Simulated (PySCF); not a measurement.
Compound: cyclobutanecarbaldehyde, C5H8O.
SMILES with atom numbers: `[O:1]=[CH:2][CH:3]1[CH2:4][CH2:5][CH2:6]1` (hydrogens: H7 on C2; H8 on C3; H9, H10 on C4; H11, H12 on C5; H13, H14 on C6)

Jobs on this species (14 atoms, 46 electrons) with PySCF (density fitting). Hardware of each: an Arm Neoverse N1 with one thread, no GPU, on a shared host. Other jobs ran on the host; a repeat could differ by tens of per cent or more. Peak memory is the resident size of the whole Python process, interpreter and libraries included.

Question: Rank these jobs by wall time, shortest first.
A. BHandHLYP/pcJ-1; shieldings, ring-centre shieldings, charges and field gradients; 242 basis functions
B. PBE0/6-31G; shieldings, ring-centre shieldings; 70 basis functions
C. PBE0/pcSseg-1, IEF-PCM chloroform; shieldings, ring-centre shieldings; 142 basis functions

Answer: B (7.6 s), C (19 s), A (40 s).

All jobs:

```
                           level and settings                                                                     work  basis functions  SCF cycles  wall time  peak memory
                                   PBE0/6-31G                                       shieldings, ring-centre shieldings               70          13      7.6 s     0.45 GiB
X3LYP/6-31G-J, fitting basis def2-qzvpp-jkfit  spin–spin couplings from 13 perturbed nuclei, spin–dipole term left out              104          10       14 s     0.57 GiB
            PBE0/pcSseg-1, IEF-PCM chloroform                                       shieldings, ring-centre shieldings              142          14       19 s     0.80 GiB
                              BHandHLYP/pcJ-1          shieldings, ring-centre shieldings, charges and field gradients              242          13       40 s     0.93 GiB
```

Q: What do all jobs in the table cost together?

A: About 81 s; the longest takes about 50 % of that, and about 5.3 times as long as the shortest.
